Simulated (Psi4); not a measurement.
H3N, charge -1, doublet, at the geometry of the source list (a state made from the parent by changing its charge; the spin is typed, not shown lowest) (a gas-phase anion, which may not be bound at this level). Base run: PBE/STO-3G (Psi4).

Geometry (Å):
```xyz
4

N      0.0009    -0.0039     0.2759
H     -0.5812    -0.7424    -0.1005
H     -0.3539     0.8761    -0.0785
H      0.9342    -0.1299    -0.0969
```
Charge -1, spin multiplicity 2.
Orbitals are unrestricted.
All else is at Psi4's defaults (density fitting).
Base energy -55.15572 Eh.

Variants of this job, named by their change:

| change | ΔE vs base (mEh) | SCF cycles | grid points | basis functions |
|---|---|---|---|---|
| base | 0.000 | 7 | 87524 | 8 |
| scf_type = dfdirj+link | 0.000 | 7 | 87524 | 8 |
| e_convergence = 1e-4 | 0.000 | 7 | 87524 | 8 |
| puream = true | 0.000 | 7 | 87524 | 8 |
| dft_radial_points = 99 | 0.000 | 7 | 114903 | 8 |
| dft_nuclear_scheme = becke | 0.000 | 7 | 87223 | 8 |
| guess = gwh | 0.000 | 10 | 87524 | 8 |
| level_shift = 0.3 | 0.000 | 6 | 87524 | 8 |
| damping_percentage = 20 | 0.000 | 26 | 87524 | 8 |
| dft_radial_scheme = multiexp | 0.000 | 7 | 90377 | 8 |
| diis_max_vecs = 15 | 0.000 | 7 | 87524 | 8 |
| scf_type = pk | 0.498 | 7 | 87524 | 8 |
| dft_radial_points = 35 | -0.007 | 7 | 41539 | 8 |

Open shells are given as the SCF converged; they aren't shown to be the lowest states, and a large step between rows can be another state.

A gas-phase anion may not be bound at this level; its values then depend on the basis.
